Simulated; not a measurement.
Species: C$_{5}$H$_{11}$O, net charge 0, doublet state. It need not be the lowest isomer of its formula. SMILES: C(C)C[C](C)O
Geometry from a B3LYP-D3(BJ)/def2-TZVP optimisation:
```xyz
17

C     -2.7130    -0.1412    -0.3422
C     -1.3211     0.3237     0.0727
C     -0.2113    -0.6270    -0.4207
C      1.1618    -0.2313    -0.0062
C      1.8635     0.9337    -0.6127
O      1.3971    -0.4724     1.3348
H     -2.9316    -1.1321     0.0632
H     -3.4862     0.5422     0.0143
H     -2.7998    -0.2038    -1.4300
H     -1.2592     0.3970     1.1611
H     -1.1361     1.3282    -0.3196
H     -0.2496    -0.6832    -1.5127
H     -0.4190    -1.6331    -0.0424
H      1.5082     1.8960    -0.2087
H      1.7104     0.9557    -1.6922
H      2.9433     0.8911    -0.4333
H      2.2634    -0.1264     1.5762
```
Charge 0, spin multiplicity 2.


Wanted: enthalpy of formation at 298 K (from the atomisation energy, B3LYP-D3(BJ)/def2-TZVP harmonic zero-point and thermal terms from the program, and the atoms' enthalpies of formation in the G2/97 table; no spin-orbit terms, and no core term in the frozen-core levels), in kcal/mol. Cores are frozen in the correlated levels unless marked. UHF or UKS for open shells. No spin-orbit coupling. Non-relativistic. The coupled-cluster limit lacks core correlation, which all-electron functionals hold. CBS(X,Y): correlation extrapolated as X^-3; Hartree-Fock from the larger set. [CCSD(T)-MP2]/basis is that difference in the basis named.

| level | program | enthalpy of formation at 298 K (kcal/mol) | minus last row |
|---|---|---|---|
| revPBE-D3(BJ)/def2-TZVPD | unnamed code + dftd3 | -25.3 | 6.3 |
| revPBE/def2-TZVPD | unnamed code | -5.0 | 26.6 |
| PBE0/STO-3G | unnamed code | -324.3 | -292.7 |
| PBE0-D3(BJ)/def2-TZVPD | unnamed code + dftd3 | -44.0 | -12.4 |
| HSE06/def2-TZVPD | unnamed code | -38.9 | -7.3 |
| CCSD/6-31G | unnamed code | 193.9 | 225.5 |
| CCSD(T)/STO-3G | unnamed code | -61.7 | -30.1 |
| CCSD(T)/cc-pVDZ | unnamed code | 79.0 | 110.6 |
| RI-MP2/CBS(cc-pVTZ,cc-pVQZ)+[CCSD(T)-MP2]/cc-pVDZ | unnamed code | -33.3 | -1.7 |
| RI-MP2/CBS(cc-pVTZ,cc-pVQZ)+[CCSD(T)-MP2]/cc-pVTZ | unnamed code | -31.6 | 0.0 |
